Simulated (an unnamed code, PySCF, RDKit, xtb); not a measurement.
**C2HF3S: from the formula to a structure**

Task: start from the formula C2HF3S, draw up candidate structures, narrow them down in stages, and characterise the one that lies lowest at 600 K.

Plan: many cheap relaxations first (GFN2-xTB), then density-functional screening, relaxation at PBE0-D3(BJ)/def2-SVP, vibrations and a final energy. The numbers are computed, not measured.

10 further runs of the same task are left out: 10 set aside as unsound or not needed.

### Step 1. Possible bonding patterns

All bonding patterns within simple valence rules are listed by program: one Lewis structure each, at most two rings and one unusual centre or charged pair. O–O, O–halogen and N–halogen bonds and N–N–N chains are not drawn. That gives 32 candidates.

c052 FC(=S)C(F)F; c071 F/C=C(/F)SF; c085 FS#CC(F)F; c108 FC#[SH]=C(F)F; c145 F[C][C@H](F)SF (triplet); c172 F[S@@]1=CC1(F)F; c184 C#CS(F)(F)F; c224 FC(F)=C(F)S; c227 FC1=C(F)[SH]1F; c229 FC#S(/F)=C/F; c232 F[C]C(F)(F)S (triplet); c249 FC=S=C(F)F; c361 FC#C[SH](F)F; c432 F[C]C(F)(F)S; c466 FC1=[SH]C1(F)F; c488 F[SH]=C=C(F)F; c503 [CH]C(F)(F)SF; c531 FC(F)(F)C#[SH]; c571 FSC=C(F)F; c611 C#S(F)=C(F)F; c616 FC#SC(F)F; c722 C#SC(F)(F)F; c723 FC1=[S@](F)[C@@H]1F; c754 F[C][C@H](F)SF; c816 FC(F)(F)C=S; c846 FC=C=S(F)F; c859 F[C@@H]1SC1(F)F; c862 FC#S(/F)=C\F; c864 F/C=C(\F)SF; c877 FC1=CS1(F)F; c892 [CH]C(F)(F)SF (triplet); c947 FC1=[S@@](F)[C@@H]1F.

Candidates are built by distance geometry, with a force field where one applies, in up to four conformers (letters a to d). 6 starts with atoms placed at random are added, to find patterns that the rules miss.

### Step 2. First filter: tight binding

All 49 starts are relaxed the same way. One of them, c481 (atoms placed at random), in full:

File start.xyz:

```xyz
7
c481
C     -0.108890     0.119620    -1.663570
C     -0.687800     0.843130     0.233680
F      0.407410    -1.031660     1.933500
F      1.499770     0.574050     0.536260
F      1.203610    -0.427320    -0.864270
S      0.210820     0.502380     1.642980
H      0.158880     1.692420    -0.451050
```

Launch:

```
$ xtb start.xyz --gfn 2 --opt
```

The log of the run (excerpt; [...] marks lines left out):

```text
* xtb version 6.7.1
[...]
          :  # basis functions                  31          :
[...]
          :  # electrons                        36          :
[...]
          :  Hamiltonian                  GFN2-xTB          :
[...]
          :  net charge                          0          :
          :  unpaired electrons                  0          :
[...]
   *** convergence criteria satisfied after 24 iterations ***
[...]
   *** GEOMETRY OPTIMIZATION CONVERGED AFTER 18 ITERATIONS ***
[...]
   *** convergence criteria satisfied after 3 iterations ***
[...]
         ::                     SUMMARY                     ::
         :::::::::::::::::::::::::::::::::::::::::::::::::::::
         :: total energy             -22.090265238951 Eh    ::
         :: gradient norm              0.000972329849 Eh/a0 ::
         :: HOMO-LUMO gap              0.945140973834 eV    ::
         ::.................................................::
         :: SCC energy               -22.178015793695 Eh    ::
         :: -> isotropic ES            0.041675351028 Eh    ::
         :: -> anisotropic ES          0.002996245781 Eh    ::
         :: -> anisotropic XC         -0.002416060882 Eh    ::
         :: -> dispersion             -0.004516153264 Eh    ::
         :: repulsion energy           0.087750554744 Eh    ::
         :: add. restraining           0.000000000000 Eh    ::
         :: total charge              -0.000000000000 e     ::
         :::::::::::::::::::::::::::::::::::::::::::::::::::::
[...]
        18        2.0000           -0.3564231              -9.6988 (HOMO)
        19                         -0.3216898              -8.7536 (LUMO)
[...]
     #   Z          covCN         q      C6AA      α(0)
     1   6 C        1.785    -0.032    32.073     9.154
     2   6 C        2.887    -0.155    32.010     9.276
     3   9 F        0.786    -0.272    12.009     4.093
     4   9 F        0.787    -0.262    11.897     4.074
     5   9 F        0.789    -0.197    11.204     3.954
     6  16 S        2.570     0.865   110.625    17.702
     7   1 H        0.927     0.054     2.273     2.358
[...]
     #   Z sym  total        # sym  WBO       # sym  WBO       # sym  WBO
 ---------------------------------------------------------------------------
     1   6 C    2.870 --     2 C    1.546     5 F    1.069     6 S    0.207
     2   6 C    3.890 --     1 C    1.546     6 S    1.263     7 H    0.950
     3   9 F    1.129 --     6 S    1.014
     4   9 F    1.140 --     6 S    1.031
     5   9 F    1.198 --     1 C    1.069
     6  16 S    3.594 --     2 C    1.263     4 F    1.031     3 F    1.014
                             1 C    0.207
     7   1 H    0.997 --     2 C    0.950
 ---------------------------------------------------------------------------
[...]
molecular dipole:
                 x           y           z       tot (Debye)
 q only:       -0.825       1.566       1.388
   full:       -0.642       1.371       1.714       5.813
molecular quadrupole (traceless):
[...]
          | TOTAL ENERGY              -22.090265238951 Eh   |
          | GRADIENT NORM               0.000972329849 Eh/α |
          | HOMO-LUMO GAP               0.945140973834 eV   |
           -------------------------------------------------
[...]
```

### Step 3. The minima found

48 of the 49 relaxations converged; 13 ended on a minimum already found. 35 distinct structures remain, the lowest 22 here:

```tsv
label	start	SMILES after	spin	energy (kcal/mol)	note
c859a	drawn	F[C@@H]1SC1(F)F	singlet	0.0	
c816a	drawn	FC(F)(F)C=S	singlet	0.1	
c052a	drawn	FC(=S)C(F)F	singlet	2.1	
c571a	drawn	FSC=C(F)F	singlet	2.8	
c503a	drawn	FSC=C(F)F	singlet	3.3	bonds changed
c466a	drawn	FC(F)=C(F)S	singlet	4.4	
c184a	drawn	C#CS(F)(F)F	singlet	5.8	
c864b	drawn	F/C=C(\F)SF	singlet	10.2	
c071b	drawn	F/C=C(/F)SF	singlet	10.3	
c947a	drawn	F/C=C(/F)SF	singlet	10.4	
c864a	drawn and random	F/C=C(\F)SF	singlet	11.9	
c846a	drawn	FC=C=S(F)F	singlet	27.4	
c877a	drawn	FC1=CS1(F)F	singlet	31.0	
c361a	drawn	FC#C[SH](F)F	singlet	31.7	
c085a	drawn	FS#CC(F)F	singlet	32.6	
c172a	drawn	F[S@@]1=CC1(F)F	singlet	34.0	
c531a	drawn	FC(F)(F)C#[SH]	singlet	38.3	
c754a	drawn	F[C-]1[C@H](F)[S@@+]1F	singlet	41.0	bonds changed
c616a	drawn	FC#SC(F)F	singlet	42.3	
c488a	drawn	F[SH]=C=C(F)F	singlet	44.1	
c249a	drawn	[F][CH][S][C]([F])[F] ‡	singlet	46.5	
c432a	drawn and random	[F][C]1[SH][C]1([F])[F] ‡	singlet	46.6	bonds changed
```

‡ marks the bonded skeleton alone, with all bonds drawn single: no Lewis structure was assigned that passes a check against the bond lengths.

GFN2-xTB has no spin polarisation, so it can't rank spin states and is rough for open shells.

### Step 4. Second filter: single points

A choice of the minima (the low ones first, few conformers of a pattern, up to a cap) and the lowest that fell apart get a single point at r2SCAN-D4/def2-SVP on the tight-binding geometry, and one at HF/STO-3G for comparison. The lowest singlets are also tried as triplets at the same geometry (label ending in t). The first, c859a:

File input.yaml:

```yaml
crystal:
  periodic: [false, false, false]
  atoms:
    - symbol: C
      position_ang: [1.529776, 1.139215, -0.065032]
    - symbol: C
      position_ang: [1.441934, -0.284597, -0.479466]
    - symbol: F
      position_ang: [0.502610, 1.669639, 0.618487]
    - symbol: F
      position_ang: [0.385244, -1.025317, -0.155373]
    - symbol: F
      position_ang: [2.536822, -1.050298, -0.390454]
    - symbol: S
      position_ang: [1.316784, 0.868001, -1.846340]
    - symbol: H
      position_ang: [2.479828, 1.549997, 0.266077]
basis:
  gaussian: {orbitals: def2-SVP}
scf: {lower_state_search: "off"}
output: {orbitals: {seedname: orbitals}}
hamiltonian: {xc: r2scan, dispersion: d4}
```

Launch:

```
$ dft run input.yaml --threads 1 --pin off --max-ram 2610MiB --events-out events.jsonl --progress --plain --runs-dir runs
```

The log of the run (excerpt; [...] marks lines left out):

```text
Warning: RAYON_NUM_THREADS=1 ignored (pool sized by the plan → 1); use --threads N
Functional definition: r2SCAN
  name "r2SCAN"
[...]
1023 factors; their error is unknown
[...]
mean field -21058.35928123 eV, -773.8804297165 hartree, gradient 3.5e-6 eV, S^2 0.000000; 0 other end points of the search recorded, 0 dependent functions left out
reference -21058.35928606 eV, -773.8804298942 hartree; 28, 28 occupied and 65, 65 virtual orbitals, 1023 factors
Total energy: -21058.39454639 eV, -773.8817256874 hartree
Checks for a lower state left out: stability, starts, cluster_reference, orbital_swaps, neighbouring_geometries, increment
```

Run time: 2.2 s. Hardware: 1 thread of Intel Xeon at 2.70GHz, shared host.

Relative energies in kcal/mol, each column from its lowest structure that stays in one piece:

```tsv
label	SMILES	spin	GFN2-xTB	HF/STO-3G	r2SCAN-D4/def2-SVP
c816a	FC(F)(F)C=S	singlet	0.1	5.1	0.0
c052a	FC(=S)C(F)F	singlet	2.1	6.6	7.1
c859a	F[C@@H]1SC1(F)F	singlet	0.0	0.0	12.7
c466a	FC(F)=C(F)S	singlet	4.4	8.5	22.5
c503a	FSC=C(F)F	singlet	3.3	22.3	35.5
c571a	FSC=C(F)F	singlet	2.8	21.1	35.6
c816at	FC(F)(F)C=S	triplet	–	–	36.6
c864a	F/C=C(\F)SF	singlet	11.9	29.8	40.9
c947a	F/C=C(/F)SF	singlet	10.4	29.5	44.2
c864b	F/C=C(\F)SF	singlet	10.2	30.2	47.3
c071b	F/C=C(/F)SF	singlet	10.3	30.9	48.1
c052at	FC(=S)C(F)F	triplet	–	–	65.1
c066	F.FC#CSF	singlet	48.1	95.2	88.1
c184a	C#CS(F)(F)F	singlet	5.8	226.1	100.2
c859at	F[C@@H]1SC1(F)F	triplet	–	–	133.0
```

### Step 5. Relaxing the best candidates

3 candidates are relaxed at PBE0-D3(BJ)/def2-SVP (chosen among the lowest in one piece). The first, c816a:

File input.yaml:

```yaml
crystal:
  periodic: [false, false, false]
  atoms:
    - {symbol: C, position_ang: [1.295325, 0.979296, -0.098672]}
    - {symbol: C, position_ang: [1.657577, -0.377925, -0.649664]}
    - {symbol: F, position_ang: [2.370353, 1.786148, -0.069679]}
    - {symbol: F, position_ang: [0.386055, 1.587607, -0.878705]}
    - {symbol: F, position_ang: [0.796252, 0.943177, 1.133773]}
    - {symbol: S, position_ang: [1.496638, -1.738659, 0.181347]}
    - {symbol: H, position_ang: [2.040186, -0.339418, -1.664423]}
basis:
  gaussian:
    orbitals: def2-SVP
total_charge: 0
hamiltonian:
  xc: {name: PBE0}
  dispersion: d3bj
scf:
  lower_state_search: off
relax:
  f_tol: 0.003
```

Launch:

```
$ dft run input.yaml --threads 1 --pin off --max-ram 2610MiB --events-out events.jsonl --progress --plain --runs-dir runs
```

The log of the run (excerpt; [...] marks lines left out):

```text
Warning: RAYON_NUM_THREADS=1 ignored (pool sized by the plan → 1); use --threads N
[...]
Functional definition: PBE0
  name "PBE0"
[...]
980 factors; integrals over basis functions are off by at most 2.7e-4 eV
[...]
mean field -21050.34999660 eV, -773.5860939353 hartree, gradient 2.3e-6 eV, S^2 0.000000; 0 other end points of the search recorded, 0 dependent functions left out
[...]
reference -21050.35001008 eV, -773.5860944309 hartree; 28, 28 occupied and 65, 65 virtual orbitals, 980 factors
relax step   1: F+E_penalty+E_count = -21050.46814130 eV  Δ(F+E_penalty+E_count) = +0.000e0 eV  max|allowed force component| = 1.081e0 eV/Å  Δτ_max = 0.0000 Å  (16 SCF iters, accepted)
[...]
relax step   5: F+E_penalty+E_count = -21050.49356300 eV  Δ(F+E_penalty+E_count) = -6.594e-5 eV  max|allowed force component| = 6.064e-3 eV/Å  Δτ_max = 0.0096 Å  (23 SCF iters, accepted)
[...]
relax step   6: F+E_penalty+E_count = -21050.49357207 eV  Δ(F+E_penalty+E_count) = -9.074e-6 eV  max|allowed force component| = 1.049e-3 eV/Å  Δτ_max = 0.0037 Å  (16 SCF iters, accepted)
Total energy: -21050.49358566 eV, -773.5913707361 hartree
Atom 0 at     1.289815     0.992013    -0.086475 Å, force    -0.000154     0.000695     0.000069 eV/Å
Atom 1 at     1.652570    -0.372916    -0.631096 Å, force     0.000528    -0.000170    -0.001049 eV/Å
Atom 2 at     2.375649     1.770115    -0.089194 Å, force    -0.000079    -0.000159    -0.000183 eV/Å
Atom 3 at     0.382498     1.558685    -0.886547 Å, force    -0.000115    -0.000390     0.000140 eV/Å
Atom 4 at     0.802864     0.957551     1.139913 Å, force     0.000131     0.000080     0.000261 eV/Å
Atom 5 at     1.486569    -1.752775     0.163541 Å, force    -0.000430    -0.000235     0.000139 eV/Å
Atom 6 at     2.052421    -0.312446    -1.656165 Å, force     0.000119     0.000179     0.000624 eV/Å
Dipole moment:     0.099004    -0.106258    -0.221300 e Å
Checks for a lower state left out: stability, starts, cluster_reference, orbital_swaps, neighbouring_geometries, increment
```

Wall time 16 s (1 thread of Intel Xeon at 2.70GHz, shared host).

Energy change by step (eV): 0.0000, -0.0221, -0.0253, -0.0254, -0.0254, -0.0254.

After the run. Bond lengths: C1–C2 1.514 Å, C1–F3 1.336 Å, C1–F4 1.336 Å, C1–F5 1.320 Å, C2–S6 1.601 Å, C2–H7 1.102 Å. Angles: C1–C2–S6 125.0°, C2–C1–F3 109.3°, C2–C1–F4 109.3°, C2–C1–F5 113.5°, F3–C1–F4 107.7°, F3–C1–F5 108.5°, F4–C1–F5 108.5°, C1–C2–H7 111.8°, S6–C2–H7 123.1°.

### Step 6. The relaxed candidates

```tsv
label	spin	r2SCAN-D4/def2-SVP (kcal/mol)	PBE0-D3(BJ)/def2-SVP, relaxed (kcal/mol)	time
c816a	singlet	0.0	0.0	16 s
c052a	singlet	7.1	6.8	54 s
c859a	singlet	12.7	11.5	15 s
```

c816a: Bond lengths: C1–C2 1.514 Å, C1–F3 1.336 Å, C1–F4 1.336 Å, C1–F5 1.320 Å, C2–S6 1.601 Å, C2–H7 1.102 Å. Angles: C1–C2–S6 125.0°, C2–C1–F3 109.3°, C2–C1–F4 109.3°, C2–C1–F5 113.5°, F3–C1–F4 107.7°, F3–C1–F5 108.5°, F4–C1–F5 108.5°, C1–C2–H7 111.8°, S6–C2–H7 123.1°.

c052a: Bond lengths: C1–C2 1.520 Å, C1–F3 1.323 Å, C2–F4 1.332 Å, C2–F5 1.347 Å, C1–S6 1.595 Å, C2–H7 1.107 Å. Angles: C1–C2–F4 111.1°, C1–C2–F5 108.4°, F4–C2–F5 109.2°, C2–C1–F3 108.2°, C2–C1–S6 127.6°, F3–C1–S6 124.1°, C1–C2–H7 109.9°, F4–C2–H7 109.6°, F5–C2–H7 108.6°.

c859a: Bond lengths: C1–C2 1.470 Å, C1–F3 1.337 Å, C2–F4 1.325 Å, C2–F5 1.330 Å, C1–S6 1.823 Å, C2–S6 1.790 Å, C1–H7 1.097 Å. Some angles: C1–C2–F4 118.2°, C1–C2–F5 119.5°, C1–C2–S6 67.2°, F4–C2–F5 109.4°, F4–C2–S6 118.9°, F5–C2–S6 118.5°, C2–C1–F3 117.8°, C2–C1–S6 64.8°, F3–C1–S6 118.2°, C1–S6–C2 48.0°.

### Step 7. Harmonic analysis of the finalists

The lowest few in one piece go on as finalists. Harmonic vibrations at PBE0-D3(BJ)/def2-SVP test each finalist and give the zero-point energy and the thermal terms. The first, c816a:

File input.yaml:

```yaml
crystal:
  periodic: [false, false, false]
  atoms:
    - symbol: C
      position_ang: [1.289815, 0.992013, -0.086475]
    - symbol: C
      position_ang: [1.652570, -0.372916, -0.631096]
    - symbol: F
      position_ang: [2.375649, 1.770115, -0.089194]
    - symbol: F
      position_ang: [0.382498, 1.558685, -0.886547]
    - symbol: F
      position_ang: [0.802864, 0.957551, 1.139913]
    - symbol: S
      position_ang: [1.486569, -1.752775, 0.163541]
    - symbol: H
      position_ang: [2.052421, -0.312446, -1.656165]
basis:
  gaussian:
    orbitals: def2-SVP
hamiltonian:
  xc: pbe0
  dispersion: d3bj
scf:
  lower_state_search: off
phonons: {}
```

Launch:

```
$ dft run input.yaml --threads 1 --pin off --max-ram 2610MiB --events-out events.jsonl --progress --plain --runs-dir runs
```

The log of the run (excerpt; [...] marks lines left out):

```text
Warning: RAYON_NUM_THREADS=1 ignored (pool sized by the plan → 1); use --threads N
[... 2 set-up lines as earlier in the session ...]
[...]
981 factors; integrals over basis functions are off by at most 2.8e-4 eV
[...]
mean field -21050.37540507 eV, -773.5870276795 hartree, gradient 7.9e-6 eV, S^2 0.000000; 0 other end points of the search recorded, 0 dependent functions left out
[...]
reference -21050.37541865 eV, -773.5870281784 hartree; 28, 28 occupied and 65, 65 virtual orbitals, 981 factors
[...]
981 factors; integrals over basis functions are off by at most 2.8e-4 eV
mean field -21050.37523984 eV, -773.5870216075 hartree, gradient 2.2e-6 eV, S^2 0.000000; 0 other end points of the search recorded, 0 dependent functions left out
[...]
reference -21050.37525342 eV, -773.5870221063 hartree; 28, 28 occupied and 65, 65 virtual orbitals, 981 factors
[...]
981 factors; integrals over basis functions are off by at most 2.8e-4 eV
[...]
Total energy: -21050.49358378 eV, -773.5913706670 hartree
Atom 0 at     1.289815     0.992013    -0.086475 Å, force    -0.000038     0.000699     0.000117 eV/Å
Atom 1 at     1.652570    -0.372916    -0.631096 Å, force     0.000531    -0.000180    -0.001022 eV/Å
Atom 2 at     2.375649     1.770115    -0.089194 Å, force    -0.000122    -0.000178    -0.000199 eV/Å
Atom 3 at     0.382498     1.558685    -0.886547 Å, force    -0.000156    -0.000384     0.000124 eV/Å
Atom 4 at     0.802864     0.957551     1.139913 Å, force     0.000109     0.000084     0.000242 eV/Å
Atom 5 at     1.486569    -1.752775     0.163541 Å, force    -0.000443    -0.000231     0.000131 eV/Å
Atom 6 at     2.052421    -0.312446    -1.656165 Å, force     0.000119     0.000190     0.000607 eV/Å
Dipole moment:     0.099003    -0.106258    -0.221301 e Å
Vibrations: 62.83 224.00 342.87 380.05 540.84 550.08 673.99 858.31 867.45 1133.32 1215.60 1229.88 1353.85 1428.38 3133.61 cm⁻¹, zero-point energy 0.867584 eV
Checks for a lower state left out: stability, starts, cluster_reference, orbital_swaps, neighbouring_geometries, increment
```

Run time: 97 s. Hardware: 1 thread of Intel Xeon at 2.70GHz, shared host.

### Step 8. Zero-point energy and free-energy terms

At 600 K and 1 atm, ideal gas, rigid rotor and harmonic oscillator:

```tsv
label	SMILES	spin	point group	lowest mode (cm⁻¹)	zero-point (kcal/mol)	G − E (kcal/mol)
c816a	FC(F)(F)C=S	singlet	Cs	63	20.0	-25.3
c052a	FC(=S)C(F)F	singlet	C1	46	20.5	-26.1
c859a	F[C@@H]1SC1(F)F	singlet	C1	211	20.3	-24.3
```

Chiral structures get −RT ln 2 for their mirror image.

### Step 9. The final energy

Single points at CCSD(T)/def2-SVP + MP2/def2-TZVPP - MP2/def2-SVP on the refined geometries decide the order.

c816a, CCSD(T)/def2-SVP:

File input.yaml:

```yaml
crystal:
  periodic: [false, false, false]
  atoms:
    - {symbol: C, position_ang: [1.289815, 0.992013, -0.086475]}
    - {symbol: C, position_ang: [1.652570, -0.372916, -0.631096]}
    - {symbol: F, position_ang: [2.375649, 1.770115, -0.089194]}
    - {symbol: F, position_ang: [0.382498, 1.558685, -0.886547]}
    - {symbol: F, position_ang: [0.802864, 0.957551, 1.139913]}
    - {symbol: S, position_ang: [1.486569, -1.752775, 0.163541]}
    - {symbol: H, position_ang: [2.052421, -0.312446, -1.656165]}
basis:
  gaussian:
    orbitals: def2-SVP
correlation:
  method: ccsd_t
  frozen_orbitals: {C: 1, H: 0, S: 5, F: 1}
```

Launch:

```
$ dft run input.yaml --threads 1 --pin off --max-ram 2610MiB --events-out events.jsonl --progress --plain --runs-dir runs
```

The log of the run (excerpt; [...] marks lines left out):

```text
Warning: RAYON_NUM_THREADS=1 ignored (pool sized by the plan → 1); use --threads N
Functional definition: HF
  name "HF"
[...]
897 factors; integrals over basis functions are off by at most 1.1e-3 eV
[...]
mean field -20999.38920414 eV, -771.7133193549 hartree, gradient 1.2e-6 eV, S^2 0.000000; 0 other end points of the search recorded, 0 dependent functions left out; unrestricted orbitals would lower it
10 core orbitals not correlated: weight in the atoms' cores, before any rotation towards them, 1.000 or more for the frozen orbitals, at most 0.000 for the correlated occupied ones
reference -20999.38920414 eV, -771.7133193549 hartree; 18, 18 occupied and 65, 65 virtual orbitals, 897 factors
second order -25.40686699 eV of doubles, -0.00000000 eV of singles
cycle   1  -25.44351180 eV  change   -3.7e-2 eV  update   1.2e-1
[...]
cycle   9  -26.18350714 eV  change   -1.4e-5 eV  update   3.3e-5
perturbative correction -0.69331652 eV, -0.0254789122 hartree
Total energy: -21026.26602780 eV, -772.7010244066 hartree
```

It took 13 s on 1 thread of Intel Xeon at 2.70GHz, shared host.

### Step 10. c816a at MP2/def2-TZVPP

File input.yaml:

```yaml
crystal:
  periodic: [false, false, false]
  atoms:
    - symbol: C
      position_ang: [1.289815, 0.992013, -0.086475]
    - symbol: C
      position_ang: [1.652570, -0.372916, -0.631096]
    - symbol: F
      position_ang: [2.375649, 1.770115, -0.089194]
    - symbol: F
      position_ang: [0.382498, 1.558685, -0.886547]
    - symbol: F
      position_ang: [0.802864, 0.957551, 1.139913]
    - symbol: S
      position_ang: [1.486569, -1.752775, 0.163541]
    - symbol: H
      position_ang: [2.052421, -0.312446, -1.656165]
basis:
  gaussian:
    orbitals: def2-TZVPP
correlation:
  method: mp2
  frozen_orbitals: {C: 1, H: 0, S: 5, F: 1}
```

Launch:

```
$ dft run input.yaml --threads 1 --pin off --max-ram 2610MiB --events-out events.jsonl --progress --plain --runs-dir runs
```

The log of the run:

```text
Warning: RAYON_NUM_THREADS=1 ignored (pool sized by the plan → 1); use --threads N
[... 2 set-up lines as earlier in the session ...]
  exchange = exact_x
  correlation = 0
1351 factors; integrals over basis functions are off by at most 9.8e-4 eV
mean field evaluation 1: about -21012.0909 eV, gradient 4.2e1 eV
mean field evaluation 2: about -21012.3597 eV, gradient 4.2e1 eV
mean field evaluation 4: about -21015.6893 eV, gradient 4.1e0 eV
mean field evaluation 8: about -21015.7523 eV, gradient 4.0e-1 eV
mean field evaluation 16: about -21015.7532 eV, gradient 2.3e-6 eV
mean field -21015.75322818 eV, -772.3146861465 hartree, gradient 2.3e-6 eV, S^2 0.000000; 0 other end points of the search recorded, 0 dependent functions left out; unrestricted orbitals would lower it
10 core orbitals not correlated: weight in the atoms' cores, before any rotation towards them, 1.000 or more for the frozen orbitals, at most 0.000 for the correlated occupied ones
reference -21015.75322818 eV, -772.3146861465 hartree; 18, 18 occupied and 183, 183 virtual orbitals, 1351 factors
second order -33.23135656 eV of doubles, -0.00000000 eV of singles
Total energy: -21048.98458474 eV, -773.5359159749 hartree
```

Wall time 11 s (1 thread of Intel Xeon at 2.70GHz, shared host).

(Part 1 of 2 ends here.)
